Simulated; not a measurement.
Breaking the S1–H2 bond in H2S (SMILES S) (multiplicity 1 held, fragments rigid). Energies count from the point at 1.343 Å.
Geometry at that point (charge 0, multiplicity 1):
```
atom    x (Å)    y (Å)   z (Å)
----  -------  -------  ------
S     -0.0004   0.1031  0.0000
H     -0.9673  -0.8283  0.0000
H      0.9732  -0.8214  0.0000
```

R- and RO- levels are restricted; in cc, def2 and unpolarised 6-31G sets they are followed outwards from rest. Active spaces are followed from a long bond inwards. Levels need not reach the same state.

Frozen-core correlation.

Programs: an electronic-structure code.

R-PBE/cc-pV(T+d)Z gives 531.3 kJ/mol for the energy at R = 4.296 Å.

Task: Predict the shift from PBE, with its sign, for: R-r2SCAN/cc-pV(T+d)Z, R-wB97X-V/cc-pV(T+d)Z, R-MP2/cc-pV(T+d)Z, R-CCSD(T)/cc-pV(T+d)Z, SC-NEVPT2 on CASSCF(4,3)/cc-pV(T+d)Z, FIC-MRCISD+Q on CASSCF(4,3)/cc-pV(T+d)Z.

Result: R-r2SCAN/cc-pV(T+d)Z 39.2; R-wB97X-V/cc-pV(T+d)Z 180.5; R-MP2/cc-pV(T+d)Z -45.1; R-CCSD(T)/cc-pV(T+d)Z -174.6; SC-NEVPT2 on CASSCF(4,3)/cc-pV(T+d)Z -154.9; FIC-MRCISD+Q on CASSCF(4,3)/cc-pV(T+d)Z -141.5 kJ/mol. 2 of 6 lie above PBE; the widest gap is to R-wB97X-V/cc-pV(T+d)Z. At 4.296 Å restricted CCSD(T) has broken down (T1 diagnostic 0.047, largest doubles amplitude 0.83) and falls below both multireference levels: its value there is a failure of the method, not the bond's true energy.

Doubts at one or more of the structures used: a restricted determinant that unrestricted orbitals would lower (R-PBE/cc-pV(T+d)Z, R-r2SCAN/cc-pV(T+d)Z, R-wB97X-V/cc-pV(T+d)Z, R-MP2/cc-pV(T+d)Z, R-CCSD(T)/cc-pV(T+d)Z); other coupled-cluster roots lie near (R-CCSD(T)/cc-pV(T+d)Z); active orbitals that take no part (SC-NEVPT2 on CASSCF(4,3)/cc-pV(T+d)Z, FIC-MRCISD+Q on CASSCF(4,3)/cc-pV(T+d)Z).
